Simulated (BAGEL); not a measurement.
# AlH2F (SMILES [F][AlH2]): a chain of runs, part 2 of 2

BAGEL 1.2.2. Earlier steps stand in the parts before.

### 3 The vertical excitations at CIS/ANO-RCC-MB (DKH2, density fitting with svp-jkfit) (run 2)

The input, job.json:

```json
{ "bagel": [

{
  "title": "molecule",
  "basis": "ano-rcc-mb.json",
  "df_basis": "svp-jkfit",
  "angstrom": false,
  "dkh": true,
  "geometry": [
    { "atom": "F", "xyz": [ -0.67759343, -0.08383959,  3.15342567 ] },
    { "atom": "Al", "xyz": [  0.01906923, -0.02650341, -0.06810384 ] },
    { "atom": "H", "xyz": [ -1.92174186, -1.52117095, -1.94425039 ] },
    { "atom": "H", "xyz": [  2.55482090,  1.51609136, -0.90618793 ] }
  ]
},
{ "title": "hf" },
{ "title": "cis", "nstate": 4 }

]}
```

The basis set ANO-RCC-MB is read from a file made from the Basis Set Exchange's data (not shown).

Command:

```console
BAGEL_NUM_THREADS=1 BAGEL job.json > job.out
```

Log:

```text
* using 1 threads per process

  ===============================================================
  ===============================================================

  *** Geometry ***

  { "atom" : "F", "xyz" : [     -0.677593,     -0.083840,      3.153426 ] },
  { "atom" : "Al", "xyz" : [      0.019069,     -0.026503,     -0.068104 ] },
  { "atom" : "H", "xyz" : [     -1.921742,     -1.521171,     -1.944250 ] },
  { "atom" : "H", "xyz" : [      2.554821,      1.516091,     -0.906188 ] },

  Number of auxiliary basis functions:      241

  Since a DF basis is specified, we compute 2- and 3-index integrals:
    o Being stored without compression. Storage requirement is 0.000 GB

  Number of basis functions:       16
  Number of electrons      :       24

    * METHOD: MOLECULE                             0.05

  *** RHF ***

  === Nuclear Repulsion ===
    47.4136246919

      * DIIS with orbital gradients will be used.

  === RHF iteration (ano-rcc-mb.json) ===
      0       -342.97654264          0.01906726           0.00
      1       -343.02115451          0.00444602           0.00
      2       -343.02332566          0.00112707           0.00
      3       -343.02355584          0.00021451           0.00
      4       -343.02356676          0.00005239           0.00
      5       -343.02356737          0.00000801           0.00
      6       -343.02356738          0.00000092           0.00
      7       -343.02356738          0.00000013           0.00
      8       -343.02356738          0.00000001           0.00
      9       -343.02356738          0.00000000           0.00
    * SCF iteration converged.

    * Permanent dipole moment:
           (   -0.158346,    -0.012720,     0.750738) a.u.

    * METHOD: HF                                   0.11

  === CIS iteration ===

        0     0     0.23882977     0.00076469      0.00
        0     1     0.31129396     0.00491140      0.00
        0     2     0.33465504     0.00053137      0.00
        0     3     0.38565097     0.01568295      0.00

        1     0     0.23881607     0.00001169      0.00
        1     1     0.30495131     0.00262074      0.00
        1     2     0.33464207     0.00001469      0.00
        1     3     0.34464563     0.00717812      0.00

        2     0     0.23881605     0.00000197      0.00
        2     1     0.30462001     0.00029007      0.00
        2     2     0.33464178     0.00004485      0.00
        2     3     0.33748662     0.00198076      0.00

        3     0     0.23881605     0.00000033      0.00
        3     1     0.30461758     0.00013273      0.00
        3     2     0.33464169     0.00001128      0.00
        3     3     0.33731874     0.00037072      0.00

        4 *   0     0.23881605     0.00000022      0.00
        4     1     0.30461642     0.00015731      0.00
        4     2     0.33464169     0.00000533      0.00
        4     3     0.33731648     0.00008475      0.00

        5 *   0     0.23881605     0.00000019      0.00
        5     1     0.30461592     0.00004641      0.00
        5     2     0.33464169     0.00000224      0.00
        5     3     0.33731636     0.00003336      0.00

        6 *   0     0.23881605     0.00000021      0.00
        6     1     0.30461591     0.00000192      0.00
        6     2     0.33464169     0.00000007      0.00
        6     3     0.33731635     0.00000107      0.00

        7 *   0     0.23881605     0.00000069      0.00
        7     1     0.30461591     0.00000057      0.00
        7 *   2     0.33464169     0.00000009      0.00
        7     3     0.33731635     0.00000034      0.00

    * CIS converged

    * Permanent dipole moment: Transition 0 -> 0
           (    0.001059,    -0.000283,     0.000226) a.u.

    * Permanent dipole moment: Transition 0 -> 1
           (   -0.207757,     0.319531,    -0.038949) a.u.

    * Permanent dipole moment: Transition 0 -> 2
           (   -0.001957,    -0.000016,    -0.000423) a.u.

    * Permanent dipole moment: Transition 0 -> 3
           (   -0.002471,    -0.001244,     0.008668) a.u.

    * METHOD: CIS                                  0.02

  ===============================================================
```

It took 0.32 s on 1 thread of Arm Neoverse V1, shared host.

The roots found:

| excited state | energy (eV) | strength |
| --- | --- | --- |
| 1 | 6.499 | 0.0000 |
| 2 | 8.289 | 0.0596 |
| 3 | 9.106 | 0.0000 |
| 4 | 9.179 | 0.0000 |

### 4 Results

The summary covers parts 1 to 2.

| quantity | value |
| --- | --- |
| run 1, RI-MP2/ANO-RCC-MB: total energy at the end | -343.06687 Eh |
| run 1, RI-MP2/ANO-RCC-MB: lowest harmonic wavenumber | 547 cm⁻¹ |
| run 1, RI-MP2/ANO-RCC-MB: highest harmonic wavenumber | 1943 cm⁻¹ |
| run 1, RI-MP2/ANO-RCC-MB: zero-point energy | 38.5 kJ/mol |
| run 2, CIS/ANO-RCC-MB: ground-state or mean-field energy | -343.02357 Eh |
| run 2, CIS/ANO-RCC-MB: lowest excitation energy | 6.50 eV |

All 6 modes (run 1, RI-MP2/ANO-RCC-MB) are real, so the shape is a minimum at this level. The brightest of the 4 transitions from the ground state lies at 8.29 eV (150 nm, f = 0.060); the lowest, at 6.50 eV, has f = 0.000. Excitation energies in a minimal basis are rough.
